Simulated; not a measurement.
Program: an electronic-structure code.

Input file:

```yaml
crystal:
  periodic: [false, false, false]
  atoms:
    - { symbol: B, position_ang: [0.203957, 0.065866, -0.066257] }
    - { symbol: Cl, position_ang: [0.486881, -0.408281, 1.633077] }
    - { symbol: H, position_ang: [1.131284, 0.446771, -0.713723] }
    - { symbol: "N", position_ang: [-1.069882, -0.014692, -0.600498] }
    - { symbol: H, position_ang: [-1.862805, -0.32801, -0.079202] }
    - { symbol: H, position_ang: [-1.267535, 0.238346, -1.546397] }
basis:
  gaussian: { orbitals: def2-SVP }
hamiltonian:
  xc: hf
neb:
  order_check: false
  images: 5
  f_tol: 0.03
  max_iterations: 8
  final_atoms:
    - { symbol: B, position_ang: [-0.53835427, 0.00542205, -0.33149167] }
    - { symbol: Cl, position_ang: [2.58980203, -0.03969243, 1.74981556] }
    - { symbol: H, position_ang: [1.52022054, -0.02087033, 1.03676523] }
    - { symbol: "N", position_ang: [-1.68098344, 0.01585698, -1.07876872] }
    - { symbol: H, position_ang: [-2.57102359, -0.26595761, -0.70932007] }
  initial_path: idpp
```

Command:

```bash
$ dft run input.yaml --threads 1 --pin off --max-ram 2048MiB --backend cpu --events-out ev --progress --plain --runs-dir out
```

**Question.** What happens when this is run?

**Answer.** The input was rejected before any iteration.

```
Error: invalid value for `neb.final_atoms`: lists 5 atoms but crystal.atoms has 6 — the final endpoint must contain the same atoms in the same order
```

Run time: the run behind this (6 atoms in its input) lasted 0.03 s of wall time on one thread of Intel Xeon Platinum 8259CL (Skylake/Cascade Lake). The host was shared with other jobs. The program was a development build.
